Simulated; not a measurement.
Born–Oppenheimer molecular dynamics of CH9PSi (12 atoms, charge 0, multiplicity 1). It starts at the highest image of a converged band. Of that band: Beside the main top the profile has a ripple of under 15 meV (maxima at images 4, 8), which may be a very shallow well or noise. A structure lower than the first end lies on the path between it and the top, so the climb from that side starts below the end, which may itself be a saddle point or a shallow side well. Neighbouring images differ by up to 2.9 eV, so the band resolves the path poorly. A vibrational analysis at the climbing image gives one clearly imaginary mode, 1411i cm⁻¹: a first-order saddle point.

The calculation used RKS B3LYP-D4/def2-SVP.

| Quantity | Value |
| --- | --- |
| ensemble | NVE (velocity Verlet) |
| time step | 0.5 fs |
| steps asked | 200 |
| starting velocities drawn for | 100 K |
| seed | 4814 |

First frame:

```xyz
12
Properties=species:S:1:pos:R:3
Si -0.305 -0.003 0.143
C 0.199 0.133 2.302
H -0.424 0.225 3.209
H 0.712 -0.838 2.313
H 0.908 0.970 2.253
H 1.196 -0.113 0.001
H -0.630 1.203 -0.665
H -0.810 -1.339 -0.253
P -2.865 0.502 1.151
H -3.135 0.204 -0.220
H -3.095 -0.852 1.568
H -0.966 0.290 1.656
```

Task: How far do the bonds stretch over the last three quarters of this one trajectory? (Pairs bonded in most of those frames.)

Result: 
```tsv
bond	mean (Å)	spread (Å)	shortest	longest
Si1–C2	1.890	0.087	1.77	2.04
Si1–H6	1.499	0.016	1.48	1.54
Si1–H7	1.496	0.011	1.48	1.52
Si1–H8	1.497	0.027	1.45	1.54
C2–H3	1.101	0.014	1.08	1.13
C2–H4	1.104	0.013	1.08	1.13
C2–H5	1.103	0.009	1.09	1.12
P9–H10	1.433	0.033	1.38	1.49
P9–H11	1.431	0.010	1.41	1.46
P9–H12	1.521	0.205	1.17	1.82
```

Mean temperature of the second half: 2001 K. The conserved energy stayed within 1.1 meV per atom of its start (net change -0.27 meV per atom), so the integration is sound. The kinetic energy rose, since the run started high on the potential surface and went downhill. It ends in pieces (CH6Si + H3P), so much of that is their flight and rotation, not heat. A run of 0.1 ps of so small a system gives no equilibrium averages. The orbitals stay closed-shell, which can raise the energy where a bond breaks towards radicals; this wasn't checked here.

Time of the run: 4.8 min on 2 threads of Arm Neoverse V2, with other jobs on the host, peak memory 0.18 GiB.
